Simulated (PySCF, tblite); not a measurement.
# C₄H₈O: changes of charge, part 2 of 2

tblite 0.8.0 and PySCF 2.14.0. Atoms count from 0.

## (12) Single point (C4H8O): wB97X-D3(BJ)/ma-def2-TZVP

Geometry: PBE0-D3(BJ)/def2-SVP, that of another charge or spin state.

What the job is given:

```
{"job": {"kind": "sp", "xc": "wB97X", "basis": "ma-def2-TZVP", "d3": "d3bj", "grid": 2}, "charge": 0, "multiplicity": 1}
C      1.919200     0.531803     0.565438
C      0.796247    -0.324215     0.207628
O      0.327363    -0.336952    -1.068609
C     -0.734062     0.267600    -0.459517
C     -1.950857    -0.478566    -0.153143
H      1.914168     0.773488     1.639198
H      1.989285     1.428744    -0.064541
H      2.840644    -0.067765     0.394444
H      0.491737    -1.165726     0.849730
H     -0.734621     1.366925    -0.505317
H     -1.782161    -1.555933    -0.024789
H     -2.612791    -0.344346    -1.037273
H     -2.493863    -0.040109     0.697834
```

Log:

```text
coarse grid: 10392 points
cycle   1  E = -232.5154655672  dE =  8.294e-01  |g| = 5.676e-01  |ddm| = 2.510e+00
cycle   2  E = -232.5213279772  dE = -5.862e-03  |g| = 6.003e-01  |ddm| = 8.252e-01
cycle   3  E = -232.5792038373  dE = -5.788e-02  |g| = 4.916e-02  |ddm| = 4.010e-01
cycle   4  E = -232.5796985925  dE = -4.948e-04  |g| = 1.758e-02  |ddm| = 6.465e-02
cycle   5  E = -232.5797745925  dE = -7.600e-05  |g| = 4.758e-03  |ddm| = 2.618e-02
cycle   6  E = -232.5797808169  dE = -6.224e-06  |g| = 7.001e-04  |ddm| = 8.892e-03
final grid: 99016 points
cycle   7  E = -232.5688352549  dE = -4.700e-05  |g| = 4.441e-03  |ddm| = 5.087e-02
cycle   8  E = -232.5688355475  dE = -2.926e-07  |g| = 4.406e-03  |ddm| = 6.034e-03
cycle   9  E = -232.5688386799  dE = -3.132e-06  |g| = 4.284e-04  |ddm| = 2.684e-03
cycle  10  E = -232.5688387157  dE = -3.586e-08  |g| = 1.669e-04  |ddm| = 6.622e-04
cycle  11  E = -232.5688387229  dE = -7.152e-09  |g| = 2.303e-05  |ddm| = 2.955e-04
converged SCF energy = -232.5688387229
```

It took 11 s on 1 thread of Intel Xeon Platinum 8488C, shared host; peak memory 0.73 GiB.

## (13) Single point (C4H8O+ (doublet), C[CH]/[O+]=C/C): wB97X-D3(BJ)/ma-def2-TZVP

Geometry: PBE0-D3(BJ)/def2-SVP.

The job, as its differences from that of step 12:

```diff
@@ -1,2 +1,2 @@
-{"job": {"kind": "sp", "xc": "wB97X", "basis": "ma-def2-TZVP", "d3": "d3bj", "grid": 2}, "charge": 0, "multiplicity": 1}
+{"job": {"kind": "sp", "xc": "wB97X", "basis": "ma-def2-TZVP", "d3": "d3bj", "grid": 2}, "charge": 1, "multiplicity": 2}
 C      1.919200     0.531803     0.565438
```

Log:

```text
final grid: 99016 points
cycle   1  E = -232.2488125839  dE = -2.745e-02  |g| = 2.040e-01  |ddm| = 4.811e-01
cycle   2  E = -232.2578255298  dE = -9.013e-03  |g| = 1.522e-01  |ddm| = 2.322e-01
cycle   3  E = -232.2677510174  dE = -9.925e-03  |g| = 1.386e-02  |ddm| = 1.049e-01
cycle   4  E = -232.2678420922  dE = -9.107e-05  |g| = 6.262e-03  |ddm| = 1.207e-02
cycle   5  E = -232.2678756947  dE = -3.360e-05  |g| = 2.100e-03  |ddm| = 1.023e-02
cycle   6  E = -232.2678818612  dE = -6.166e-06  |g| = 7.530e-04  |ddm| = 3.677e-03
cycle   7  E = -232.2678831098  dE = -1.249e-06  |g| = 2.595e-04  |ddm| = 1.593e-03
cycle   8  E = -232.2678832811  dE = -1.714e-07  |g| = 9.487e-05  |ddm| = 6.720e-04
cycle   9  E = -232.2678833169  dE = -3.574e-08  |g| = 5.267e-05  |ddm| = 2.598e-04
cycle  10  E = -232.2678833338  dE = -1.696e-08  |g| = 3.163e-05  |ddm| = 1.972e-04
cycle  11  E = -232.2678833409  dE = -7.048e-09  |g| = 1.909e-05  |ddm| = 1.413e-04
converged SCF energy = -232.2678833409
```

Run time: 22 s. Hardware: 1 thread of Intel Xeon Platinum 8488C, shared host; peak memory 0.81 GiB.

## (14) Single point (C4H8O): wB97X-D3(BJ)/ma-def2-TZVP in N,N-dimethylformamide

Geometry: PBE0-D3(BJ)/def2-SVP.

What the job is given:

```
{"job": {"kind": "sp", "xc": "wB97X", "basis": "ma-def2-TZVP", "d3": "d3bj", "grid": 2, "solvent": "N,N-dimethylformamide"}, "charge": 0, "multiplicity": 1}
C      1.895799     0.424070     0.448948
C      0.637870    -0.362931     0.233874
O      0.265505    -0.617253    -1.107789
C     -0.577528     0.221020    -0.340316
C     -1.951326    -0.298465    -0.038443
H      1.947903     0.808172     1.479407
H      1.943957     1.273310    -0.247667
H      2.781467    -0.206981     0.277601
H      0.502428    -1.226331     0.903232
H     -0.528057     1.282653    -0.627283
H     -1.907037    -1.351005     0.276253
H     -2.591126    -0.237693    -0.932282
H     -2.428091     0.290006     0.760486
```

Log:

```text
final grid: 99016 points
cycle   1  E = -232.6282815013  dE = -7.576e-04  |g| = 2.518e-02  |ddm| = 1.981e-01
cycle   2  E = -232.6283155612  dE = -3.406e-05  |g| = 2.811e-02  |ddm| = 9.134e-02
cycle   3  E = -232.6284437475  dE = -1.282e-04  |g| = 2.634e-03  |ddm| = 1.672e-02
cycle   4  E = -232.6284491810  dE = -5.434e-06  |g| = 8.523e-04  |ddm| = 2.362e-02
cycle   5  E = -232.6284495601  dE = -3.791e-07  |g| = 2.494e-04  |ddm| = 5.708e-03
cycle   6  E = -232.6284495865  dE = -2.639e-08  |g| = 4.818e-05  |ddm| = 6.789e-04
cycle   7  E = -232.6284495885  dE = -2.002e-09  |g| = 1.004e-05  |ddm| = 2.566e-04
converged SCF energy = -232.6284495885
```

Wall time 12 s (1 thread of Intel Xeon Platinum 8488C, shared host); peak memory 0.81 GiB.

## (15) Single point (C4H8O+ (doublet), C[CH]/[O+]=C/C): wB97X-D3(BJ)/ma-def2-TZVP in N,N-dimethylformamide

Geometry: PBE0-D3(BJ)/def2-SVP.

What the job is given:

```
{"job": {"kind": "sp", "xc": "wB97X", "basis": "ma-def2-TZVP", "d3": "d3bj", "grid": 2, "solvent": "N,N-dimethylformamide"}, "charge": 1, "multiplicity": 2}
C      1.919200     0.531803     0.565438
C      0.796247    -0.324215     0.207628
O      0.327363    -0.336952    -1.068609
C     -0.734062     0.267600    -0.459517
C     -1.950857    -0.478566    -0.153143
H      1.914168     0.773488     1.639198
H      1.989285     1.428744    -0.064541
H      2.840644    -0.067765     0.394444
H      0.491737    -1.165726     0.849730
H     -0.734621     1.366925    -0.505317
H     -1.782161    -1.555933    -0.024789
H     -2.612791    -0.344346    -1.037273
H     -2.493863    -0.040109     0.697834
```

Log:

```text
final grid: 99016 points
cycle   1  E = -232.3602282167  dE = -7.830e-04  |g| = 1.587e-02  |ddm| = 1.475e-01
cycle   2  E = -232.3602803607  dE = -5.214e-05  |g| = 1.520e-02  |ddm| = 4.321e-02
cycle   3  E = -232.3603601655  dE = -7.980e-05  |g| = 2.221e-03  |ddm| = 9.083e-03
cycle   4  E = -232.3603642961  dE = -4.131e-06  |g| = 9.639e-04  |ddm| = 7.178e-03
cycle   5  E = -232.3603652727  dE = -9.766e-07  |g| = 2.673e-04  |ddm| = 2.914e-03
cycle   6  E = -232.3603654133  dE = -1.407e-07  |g| = 1.194e-04  |ddm| = 5.448e-04
cycle   7  E = -232.3603654518  dE = -3.844e-08  |g| = 4.841e-05  |ddm| = 3.536e-04
cycle   8  E = -232.3603654576  dE = -5.825e-09  |g| = 1.994e-05  |ddm| = 1.055e-04
converged SCF energy = -232.3603654576
```

Wall time 18 s (1 thread of Intel Xeon Platinum 8488C, shared host); peak memory 0.8 GiB.

## (16) Changes of charge: wB97X-D3(BJ)/ma-def2-TZVP

This step combines the energies above: geometries from PBE0-D3(BJ)/def2-SVP, zero-point and thermal terms from PBE0-D3(BJ)/def2-SVP.

What the job is given:

```
{"job": {"kind": "rx", "dirs": [1], "geom": {"xc": "PBE0", "basis": "def2-SVP", "d3": "d3bj", "grid": 1}, "hess": 1, "level": {"xc": "wB97X", "basis": "ma-def2-TZVP", "d3": "d3bj", "solvents": ["N,N-dimethylformamide"]}}, "charge": 0, "multiplicity": 1}
C      1.895799     0.424070     0.448948
C      0.637870    -0.362931     0.233874
O      0.265505    -0.617253    -1.107789
C     -0.577528     0.221020    -0.340316
C     -1.951326    -0.298465    -0.038443
H      1.947903     0.808172     1.479407
H      1.943957     1.273310    -0.247667
H      2.781467    -0.206981     0.277601
H      0.502428    -1.226331     0.903232
H     -0.528057     1.282653    -0.627283
H     -1.907037    -1.351005     0.276253
H     -2.591126    -0.237693    -0.932282
H     -2.428091     0.290006     0.760486
```

Output (the driver's rows laid out field by field):

```text
ionisation and electron attachment, wB97X-D3(BJ)/ma-def2-TZVP // PBE0-D3(BJ)/def2-SVP

row 1
  change                  oxidation
  charge                  1
  multiplicity            2
  vertical_ev             10.1314
  vertical_s2             0.754
  formula                 C4H8O
  smiles                  C[CH]/[O+]=C/C
  kept                    no
  pieces                  1
  point_group             C1
  adiabatic_electronic_ev 9.6426
  adiabatic_ev            9.528
  free_energy_ev          9.4628
  s2                      0.754
  bonds_moved             1 3 1.466 1.771; 1 2 1.415 1.36; 2 3 1.415 1.365; 0 1 1.499 1.457
  spin_on                 3 C 0.383; 1 C 0.367; 2 O 0.15
  charge_moved            2 O 0.191; 1 C 0.168; 3 C 0.166; 7 H 0.081
  vertical_back_ev        8.1894
  relaxation_parent_ev    1.4532
  relaxation_ion_ev       0.4888
  reorganisation_ev       1.942
  solution                solvent N,N-dimethylformamide, absolute_potential_v 7.1151, solvation_parent_kj -16.3, solvation_ion_kj -242.81
```

Wall time 12 min (1 thread of Intel Xeon Platinum 8488C, shared host); peak memory 0.8 GiB.

Energy taken up on oxidation, or given off on reduction (eV; adiabatic with zero-point energy):

```csv
change,product,vertical,adiabatic,free energy,reorganisation,⟨S²⟩
oxidation (multiplicity 2),C[CH]/[O+]=C/C (rearranged),10.13,9.53,9.46,1.94,0.75
```

On oxidation to multiplicity 2 charge changes most on O2 (+0.19 e), C1 (+0.17 e), C3 (+0.17 e); the spin sits on C3 (0.38), C1 (0.37), O2 (0.15); the bond C1–C3 goes from 1.466 to 1.771 Å; the absolute potential is 7.12 V in N,N-dimethylformamide.

## (17) Outcome

This closing draws on all 2 parts.

```
                                     quantity                                 value
    strongest single infrared mode (GFN2-xTB)                  2986 cm⁻¹, 72 km/mol
                 zero-point energy (GFN2-xTB)                         70.1 kcal/mol
                                  point group                                    C2
         rotational constants (main isotopes)                 12.48, 3.43, 3.09 GHz
ionisation energy (wB97X-D3(BJ)/ma-def2-TZVP)  vertical 10.13 eV, adiabatic 9.53 eV
```

**Reading.** No mode is imaginary among the 33: a minimum at this level. The strongest single mode, at 2986 cm⁻¹, moves mainly H9 and H8. GFN2-xTB is a fitted tight-binding method: band positions and strengths are rough. Its intensities can rank the bands wrongly. Relaxing lowered the energy by 0.040 eV in 4 steps; the close pair that moved most is C4–H11, from 1.088 to 1.101 Å (PBE0/def2-SVP). At wB97X-D3(BJ)/ma-def2-TZVP, relaxation with the zero-point term after oxidation moves the energy taken up from 10.13 eV (vertical) to 9.53 eV (adiabatic, with zero-point energy).
